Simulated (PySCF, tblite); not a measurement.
**C2H5O2+, a complex of two parts: NMR shifts, interaction energy, infrared bands, spin-spin couplings and electronic excitations**

Aim: the NMR shifts, interaction energy, infrared bands, spin-spin couplings and electronic excitations of `C[OH2+]` with `[C-]#[O+]`.

Computed with tblite 0.8.0 and PySCF 2.14.0; each step states its level. No surroundings beyond the atoms listed, unless a continuum is named. Atoms count from 0, parts from 1.

### 1 Starting point

9 atoms, charge 1, multiplicity 1; geometry: rigid parts in contact. Parts: 1 = atoms 0–6, `C[OH2+]`, charge 1; 2 = atoms 7–8, `[C-]#[O+]`, charge 0.

### 2 Bringing the parts together with GFN2-xTB

The job: settings as JSON, then the geometry in Å.

```
{"job": {"kind": "dock", "xc": "GFN2-xTB", "basis": "xTB"}, "charge": 1, "multiplicity": 1, "parts": [{"atoms": "0-6", "charge": 1, "multiplicity": 1}, {"atoms": "7-8", "charge": 0, "multiplicity": 1}]}
C     -0.581474     0.060896    -0.013226
O      0.855497     0.069511     0.262045
H     -1.081171    -0.375205     0.850505
H     -0.819347    -0.505540    -0.912522
H     -0.902344     1.095495    -0.124133
H      1.184295    -0.843917     0.410770
H      1.344544     0.498759    -0.473439
C      2.217835     2.603247    -0.059530
O      1.728560     3.452740     0.497089
```

Method: GFN2-xTB search for minima from random contacts, gas phase.

Started as:

```console
$ OMP_NUM_THREADS=1 python cluster_run.py task.json out
```

The driver reads the jobs from task.json and runs them one after another.

The log of the run:

```text
step      E/eV     max force
  0    -391.41944    0.558
  1    -391.42304    1.002
  2    -391.43460    0.492
  3    -391.45928    1.100
  4    -391.47408    3.295
  5    -391.50618    1.589
  6    -391.54342    0.550
  7    -391.59168    2.175
  8    -391.62162    0.755
  9    -391.65229    1.874
 10    -391.67924    0.691
 11    -391.69897    0.473
 12    -391.69798    2.618
 13    -391.73219    0.333
 14    -391.74981    0.552
 15    -391.78796    0.591
 16    -391.80273    0.457
 17    -391.81423    0.615
 18    -391.82855    0.712
 19    -391.84011    0.355
 20    -391.85118    0.368
 21    -391.86144    0.657
 22    -391.86964    0.442
 23    -391.87419    0.218
 24    -391.87888    0.252
 25    -391.88577    0.280
 26    -391.89175    0.250
 27    -391.89387    0.249
 28    -391.89537    0.172
 29    -391.89687    0.243
 30    -391.89853    0.255
 31    -391.89914    0.203
 32    -391.89998    0.096
 33    -391.90066    0.084
 34    -391.90155    0.103
 35    -391.90242    0.121
 36    -391.90318    0.095
 37    -391.90380    0.065
 38    -391.90443    0.143
 39    -391.90523    0.168
 40    -391.90648    0.355
 41    -391.90849    0.208
 42    -391.91063    0.154
 43    -391.91270    0.184
 44    -391.91452    0.120
 45    -391.91701    0.365
 46    -391.91861    0.154
 47    -391.92031    0.230
 48    -391.92145    0.233
 49    -391.92437    0.288
 50    -391.92782    0.269
 51    -391.93012    0.818
 52    -391.93215    0.257
 53    -391.93616    0.161
 54    -391.93907    0.355
 55    -391.94257    0.264
 56    -391.94499    0.232
 57    -391.94657    0.131
 58    -391.94806    0.123
 59    -391.94916    0.140
 60    -391.95086    0.120
 61    -391.95218    0.115
 62    -391.95297    0.129
 63    -391.95288    0.111
 64    -391.95369    0.076
 65    -391.95392    0.051
 66    -391.95431    0.047
 67    -391.95443    0.033
 68    -391.95462    0.031
 69    -391.95476    0.067
 70    -391.95496    0.106
 71    -391.95522    0.120
 72    -391.95555    0.080
 73    -391.95582    0.029
 74    -391.95596    0.034
 75    -391.95603    0.043
 76    -391.95610    0.055
 77    -391.95618    0.068
 78    -391.95634    0.085
 79    -391.95663    0.100
 80    -391.95701    0.097
 81    -391.95733    0.066
 82    -391.95757    0.050
 83    -391.95782    0.049
 84    -391.95801    0.031
 85    -391.95808    0.036
 86    -391.95810    0.005

distinct minima (kcal/mol above the one taken): 0.00
binding energy -16.113 kcal/mol
```

Relaxation path:

| step | energy from step 0 (eV) | largest force (eV/Å) |
| --- | --- | --- |
| 0 | 0.0000 | 0.5578 |
| 3 | -0.0398 | 1.1005 |
| 6 | -0.1240 | 0.5504 |
| 9 | -0.2328 | 1.8742 |
| 12 | -0.2785 | 2.6179 |
| 15 | -0.3685 | 0.5911 |
| 18 | -0.4091 | 0.7118 |
| 21 | -0.4420 | 0.6565 |
| 24 | -0.4594 | 0.2522 |
| 27 | -0.4744 | 0.2495 |
| 30 | -0.4791 | 0.2557 |
| 33 | -0.4812 | 0.0841 |
| 36 | -0.4837 | 0.0956 |
| 39 | -0.4858 | 0.1673 |
| 42 | -0.4912 | 0.1544 |
| 45 | -0.4976 | 0.3644 |
| 48 | -0.5020 | 0.2325 |
| 51 | -0.5107 | 0.8181 |
| 54 | -0.5196 | 0.3552 |
| 57 | -0.5271 | 0.1302 |
| 60 | -0.5314 | 0.1204 |
| 63 | -0.5334 | 0.1115 |
| 66 | -0.5349 | 0.0472 |
| 69 | -0.5353 | 0.0668 |
| 72 | -0.5361 | 0.0799 |
| 75 | -0.5366 | 0.0430 |
| 78 | -0.5369 | 0.0846 |
| 81 | -0.5379 | 0.0658 |
| 84 | -0.5386 | 0.0307 |
| 86 | -0.5387 | 0.0045 |

Close pairs (by a distance rule), those that changed most:

| bond | before (Å) | after (Å) | change (Å) |
| --- | --- | --- | --- |
| O1–H6 | 0.982 | 1.078 | +0.096 |
| C7–O8 | 1.127 | 1.114 | -0.013 |
| C0–O1 | 1.463 | 1.451 | -0.013 |
| O1–H5 | 0.982 | 0.975 | -0.007 |
| C0–H4 | 1.089 | 1.088 | -0.001 |
| C0–H2 | 1.089 | 1.088 | -0.001 |
| C0–H3 | 1.089 | 1.089 | +0.000 |

Contacts between the parts in the structure taken on (a selection, picked against the atoms' radii; other short pairs can be missing):

| atoms | distance (Å) | kind (by distance and angle) | angle (°) |
| --- | --- | --- | --- |
| H6···C7 | 1.63 | inside the van der Waals sum | – |

### 3 Geometry optimisation at PBE0-D3(BJ)/def2-SVPD

The job: settings as JSON, then the geometry in Å.

```
{"job": {"xc": "PBE0", "basis": "def2-SVPD", "d3": "d3bj", "grid": 2, "kind": "geom", "shake": 0.01}, "charge": 1, "multiplicity": 1, "parts": [{"atoms": "0-6", "charge": 1, "multiplicity": 1}, {"atoms": "7-8", "charge": 0, "multiplicity": 1}]}
C     -0.588188    -0.044878    -0.019339
O      0.707298     0.060642     0.566395
H     -1.105394    -0.935167     0.318149
H     -0.529880    -0.013579    -1.115298
H     -1.182947     0.829219     0.319805
H      1.237144    -0.708946     0.310678
H      1.212642     0.983498     0.294495
C      1.892889     2.433475    -0.051076
O      2.347077     3.428577    -0.194799
```

The log of the run:

```text
step   0  E = -228.93449813  max force = 0.036941
step   1  E = -228.93693898  max force = 0.029483
step   2  E = -228.93881509  max force = 0.002595
step   3  E = -228.93905406  max force = 0.002864
step   4  E = -228.93918286  max force = 0.002322
step   5  E = -228.93924939  max force = 0.002250
step   6  E = -228.93926976  max force = 0.000715
step   7  E = -228.93928037  max force = 0.000569
step   8  E = -228.93928443  max force = 0.000532
step   9  E = -228.93928662  max force = 0.000330
optimisation converged
```

Wall time 53 s (1 thread of Arm Neoverse V1, shared host); peak memory 0.55 GiB.

Along the way:

| step | energy from step 0 (eV) | largest force component (eV/Å) |
| --- | --- | --- |
| 0 | 0.0000 | 1.8996 |
| 1 | -0.0664 | 1.5161 |
| 2 | -0.1175 | 0.1334 |
| 3 | -0.1240 | 0.1473 |
| 4 | -0.1275 | 0.1194 |
| 5 | -0.1293 | 0.1157 |
| 6 | -0.1298 | 0.0368 |
| 7 | -0.1301 | 0.0293 |
| 8 | -0.1302 | 0.0274 |
| 9 | -0.1303 | 0.0170 |

Close pairs (by a distance rule), those that changed most:

| bond | before (Å) | after (Å) | change (Å) |
| --- | --- | --- | --- |
| O1–H6 | 1.087 | 1.025 | -0.061 |
| C0–O1 | 1.426 | 1.471 | +0.045 |
| C0–H4 | 1.110 | 1.093 | -0.017 |
| C7–O8 | 1.103 | 1.118 | +0.015 |
| C0–H2 | 1.084 | 1.093 | +0.010 |
| C0–H3 | 1.098 | 1.095 | -0.003 |
| O1–H5 | 0.969 | 0.971 | +0.002 |

The final coordinates are the input of the step that follows.

| at the end point | value |
| --- | --- |
| point group (found at 0.08 Å tolerance) | C1 |
| rotational constants (GHz, main isotopes) | 30.429, 2.191, 2.077 |

Contacts at the end point (a selection, picked against the atoms' radii; other short pairs can be missing):

| atoms | distance (Å) | kind (by distance and angle) | angle (°) |
| --- | --- | --- | --- |
| H6···C7 | 1.73 | inside the van der Waals sum | – |

Against the parts relaxed at this level the binding energy is -15.20 kcal/mol, without counterpoise.

### 4 NMR shieldings: PBE0/pcSseg-2

The job: settings as JSON, then the geometry in Å.

```
{"job": {"kind": "nmr", "xc": "PBE0", "basis": "pcSseg-2"}, "charge": 1, "multiplicity": 1, "parts": [{"atoms": "0-6", "charge": 1, "multiplicity": 1}, {"atoms": "7-8", "charge": 0, "multiplicity": 1}]}
C     -0.609040    -0.137332    -0.283032
O      0.766981    -0.012530     0.221179
H     -0.975898    -1.108304     0.060506
H     -0.605009    -0.057224    -1.375011
H     -1.169216     0.675010     0.187687
H      1.371394    -0.719751    -0.057490
H      1.193657     0.917094     0.149429
C      1.868028     2.506054     0.128386
O      2.310214     3.533321     0.132568
```

Level: GIAO PBE0/pcSseg-2 NMR shielding, non-relativistic, gas phase.

The log of the run:

```text
coarse grid: 7448 points
cycle   1  E = -229.1017852609  dE =  6.216e-01  |g| = 6.887e-01  |ddm| = 1.823e+00
cycle   2  E = -228.7158315838  dE =  3.860e-01  |g| = 1.609e+00  |ddm| = 8.038e-01
cycle   3  E = -229.1925740853  dE = -4.767e-01  |g| = 1.281e-01  |ddm| = 5.413e-01
cycle   4  E = -229.1944884679  dE = -1.914e-03  |g| = 6.615e-02  |ddm| = 6.699e-02
cycle   5  E = -229.1952011011  dE = -7.126e-04  |g| = 9.622e-03  |ddm| = 2.707e-02
cycle   6  E = -229.1952181521  dE = -1.705e-05  |g| = 8.747e-04  |ddm| = 4.666e-03
cycle   7  E = -229.1952182893  dE = -1.373e-07  |g| = 2.995e-04  |ddm| = 6.642e-04
final grid: 71696 points
cycle   8  E = -229.1896926986  dE = -6.576e-05  |g| = 1.167e-02  |ddm| = 2.501e-02
cycle   9  E = -229.1896180076  dE =  7.469e-05  |g| = 2.361e-02  |ddm| = 1.181e-02
cycle  10  E = -229.1897164318  dE = -9.842e-05  |g| = 2.635e-03  |ddm| = 8.106e-03
cycle  11  E = -229.1897177883  dE = -1.357e-06  |g| = 3.745e-04  |ddm| = 1.141e-03
cycle  12  E = -229.1897178050  dE = -1.663e-08  |g| = 1.817e-04  |ddm| = 2.006e-04
cycle  13  E = -229.1897178109  dE = -5.968e-09  |g| = 2.092e-05  |ddm| = 8.235e-05
cycle  14  E = -229.1897178110  dE = -7.105e-11  |g| = 3.003e-06  |ddm| = 8.967e-06
converged SCF energy = -229.1897178110

GIAO shielding tensors (ppm)
atom      isotropic    diamagn.    paramagn.     s11        s22        s33       span
  0 C      118.641     242.401    -123.760     80.032     90.382    185.507    105.475
  1 O      293.946     384.566     -90.620    252.426    271.629    357.784    105.357
  2 H       26.629      27.540      -0.911     23.442     24.568     31.877      8.434
  3 H       26.857      27.948      -1.091     23.487     24.904     32.181      8.695
  4 H       26.741      27.960      -1.219     23.857     24.798     31.568      7.711
  5 H       26.627      27.471      -0.844     17.767     22.150     39.962     22.195
  6 H       19.815      20.890      -1.075      6.144      9.273     44.028     37.885
  7 C        3.058     264.241    -261.184   -133.660   -132.646    275.480    409.140
  8 O      -85.823     391.228    -477.051   -336.161   -330.814    409.506    745.667

== part 1 alone, relaxed ==
coarse grid: 5272 points
cycle   1  E = -115.9246988577  dE =  3.581e-01  |g| = 3.112e-01  |ddm| = 1.469e+00
cycle   2  E = -115.9317023755  dE = -7.004e-03  |g| = 2.673e-01  |ddm| = 2.432e-01
cycle   3  E = -115.9417920869  dE = -1.009e-02  |g| = 7.529e-02  |ddm| = 1.140e-01
cycle   4  E = -115.9427828075  dE = -9.907e-04  |g| = 6.890e-03  |ddm| = 2.953e-02
cycle   5  E = -115.9427908576  dE = -8.050e-06  |g| = 8.273e-04  |ddm| = 3.841e-03
final grid: 49280 points
cycle   6  E = -115.9389148396  dE = -5.875e-05  |g| = 6.308e-03  |ddm| = 1.729e-02
cycle   7  E = -115.9389122913  dE =  2.548e-06  |g| = 7.438e-03  |ddm| = 5.774e-03
cycle   8  E = -115.9389230406  dE = -1.075e-05  |g| = 7.808e-04  |ddm| = 3.038e-03
cycle   9  E = -115.9389231371  dE = -9.648e-08  |g| = 2.207e-04  |ddm| = 3.880e-04
cycle  10  E = -115.9389231462  dE = -9.154e-09  |g| = 2.286e-05  |ddm| = 9.895e-05
cycle  11  E = -115.9389231463  dE = -8.563e-11  |g| = 2.267e-06  |ddm| = 1.041e-05
converged SCF energy = -115.9389231463

GIAO shielding tensors (ppm)
atom      isotropic    diamagn.    paramagn.     s11        s22        s33       span
  0 C      108.210     243.283    -135.073     66.279     73.429    184.921    118.642
  1 O      309.333     382.722     -73.389    267.258    300.823    359.917     92.659
  2 H       26.133      27.467      -1.334     23.377     24.016     31.005      7.627
  3 H       26.234      27.988      -1.754     23.152     24.271     31.280      8.127
  4 H       26.134      27.473      -1.339     23.380     24.013     31.008      7.627
  5 H       25.621      26.691      -1.070     16.704     20.367     39.791     23.087
  6 H       25.621      26.696      -1.075     16.699     20.372     39.792     23.093

== part 2 alone, relaxed ==
coarse grid: 2176 points
cycle   1  E = -113.1765216212  dE =  1.951e-01  |g| = 5.470e-01  |ddm| = 1.041e+00
cycle   2  E = -112.9242835154  dE =  2.522e-01  |g| = 1.295e+00  |ddm| = 5.954e-01
cycle   3  E = -113.2303229096  dE = -3.060e-01  |g| = 2.548e-02  |ddm| = 4.290e-01
cycle   4  E = -113.2304714513  dE = -1.485e-04  |g| = 8.687e-03  |ddm| = 2.643e-02
cycle   5  E = -113.2304886374  dE = -1.719e-05  |g| = 1.518e-03  |ddm| = 6.888e-03
cycle   6  E = -113.2304890086  dE = -3.713e-07  |g| = 1.891e-04  |ddm| = 6.666e-04
final grid: 22416 points
cycle   7  E = -113.2293829780  dE = -9.802e-07  |g| = 9.605e-03  |ddm| = 1.562e-02
cycle   8  E = -113.2293205221  dE =  6.246e-05  |g| = 2.106e-02  |ddm| = 1.010e-02
cycle   9  E = -113.2293992554  dE = -7.873e-05  |g| = 1.043e-04  |ddm| = 7.013e-03
cycle  10  E = -113.2293992571  dE = -1.798e-09  |g| = 2.531e-05  |ddm| = 7.741e-05
cycle  11  E = -113.2293992573  dE = -1.315e-10  |g| = 9.230e-06  |ddm| = 2.569e-05
converged SCF energy = -113.2293992573

GIAO shielding tensors (ppm)
atom      isotropic    diamagn.    paramagn.     s11        s22        s33       span
  0 C      -19.139     260.629    -279.768   -165.153   -165.153    272.889    438.042
  1 O      -85.855     394.508    -480.362   -333.969   -333.969    410.373    744.342
```

Run time: 28 s. Hardware: 1 thread of Arm Neoverse V1, shared host; peak memory 0.75 GiB.

No reference compound was run at this level, so shieldings alone are listed.

| atoms | environment | σ (ppm) |
| --- | --- | --- |
| C7 | carbon bonded to O | 3.1 |
| C0 | carbon bonded to O, 3 H | 118.6 |
| H6 | hydrogen on an oxygen bonded to C | 19.81 |
| H5 | hydrogen on an oxygen bonded to C | 26.63 |
| H2 | hydrogen on a carbon bonded to O | 26.63 |
| H4 | hydrogen on a carbon bonded to O | 26.74 |
| H3 | hydrogen on a carbon bonded to O | 26.86 |
| O8 | oxygen bonded to C | -85.8 |
| O1 | oxygen bonded to C, 2 H | 293.9 |

Charges from the same density, by scheme (e):

| atoms | Mulliken | IAO | Hirshfeld | ESP fit |
| --- | --- | --- | --- | --- |
| C0 | 0.13 | -0.23 | 0.04 | -0.29 |
| O1 | -0.18 | -0.36 | -0.01 | -0.27 |
| C7 | 0.16 | 0.24 | 0.23 | 0.34 |
| O8 | -0.01 | -0.07 | 0.01 | -0.04 |

Mayer bond orders: C0–O1 0.75, C7–O8 2.58.

Against the parts alone, each relaxed by itself:

| atom | σ alone (ppm) | σ in the cluster | shift on binding (ppm) |
| --- | --- | --- | --- |
| C7 | -19.14 | 3.06 | -22.20 |
| O1 | 309.33 | 293.95 | +15.39 |
| C0 | 108.21 | 118.64 | -10.43 |
| H2 | 26.13 | 26.63 | -0.50 |
| O8 | -85.85 | -85.82 | -0.03 |
| H6 | 25.62 | 19.81 | +5.81 |
| H5 | 25.62 | 26.63 | -1.01 |
| H3 | 26.23 | 26.86 | -0.62 |
| H4 | 26.13 | 26.74 | -0.61 |

[end of part 1 of 3]
